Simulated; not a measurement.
Molecule: fluorosilane, sum formula SiH$_{3}$F, charge 0, multiplicity 1. 
Structure (B3LYP-D3(BJ)/def2-TZVP minimum search):
```
Si
F 1 1.6061
H 1 1.4771 2 108.27
H 1 1.4771 3 110.64 2 -118.50
H 1 1.4771 3 110.64 4 -122.99
```
Charge 0, spin multiplicity 1.

Basis-set convergence of Hartree-Fock and CCSD correlation energies (hartree) with the program. Cores are frozen in the correlated levels unless marked. No spin-orbit coupling. No relativistic terms.

```csv
basis,functions,E(HF),"E(corr, CCSD)"
def2-SVP,47,-389.99171,-0.31543
def2-TZVPP,115,-390.23201,-0.40463
def2-QZVPP,217,-390.24657,-0.43518
```

Extrapolating the two largest sets (X = 3 and 4) as X^-3: E(corr) = (64·(-0.43518) - 27·(-0.40463))/37 = -0.4575 Eh, an estimate of the basis-set limit. The largest set recovers 95.1 % of it, the smallest 68.9 %.
